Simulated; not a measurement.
Compare A (`CC1(F)C=C1`) with its isomer B (`C=C/C=C\F`).

Program: an electronic-structure code. Geometries: PBE0-D4/def2-TZVP. ΔE: electronic, gas phase. CCSD(T)/CBS is the MP2 limit (def2-TZVPP, def2-QZVPP) plus CCSD(T) − MP2 in def2-TZVPP, frozen cores. Functionals use def2-TZVPP. B3LYP here is the variant with VWN-RPA as its local correlation; programs differ in this. One conformer a species, not always the lowest.

Task: Which is lower in electronic energy at CCSD(T)/CBS, and by how much? (Best estimate.)

Result: The calculation gave: B, by 25.5 kcal/mol.

Task: Give E(B) − E(A) in kcal/mol with B2PLYP, PBE0-D4, B3LYP, MP2/def2-TZVPP, HF/def2-TZVPP, B3LYP-D4, r2SCAN-D4. (Estimate.)

Result: The calculation gave: B2PLYP -27.2, PBE0-D4 -23.4, B3LYP -28.8, MP2/def2-TZVPP -23.2, HF/def2-TZVPP -29.2, B3LYP-D4 -28.6, r2SCAN-D4 -25.4. None reverses the order clearly.

Largest T1 diagnostic: 0.012.

From PBE to PBE0 (25 % exact exchange), in def2-TZVPP and without D4, E(B) − E(A) moves by +1.6 kcal/mol. In def2-TZVPP, CCSD(T) changes the Hartree–Fock value by +2.8 kcal/mol (the triples alone add −0.4 kcal/mol) and MP2 changes it by +6.0 kcal/mol.

Wall times of runs on species here (10 atoms): PBE0-D4/def2-TZVPP single point (2 runs), 2.8 to 4 s each; PBE0-D4/def2-TZVP vibrational analysis, 3.4 min. They ran on 2 threads of Arm Neoverse V1 (where recorded). Some hosts were shared, and the program was a development build.
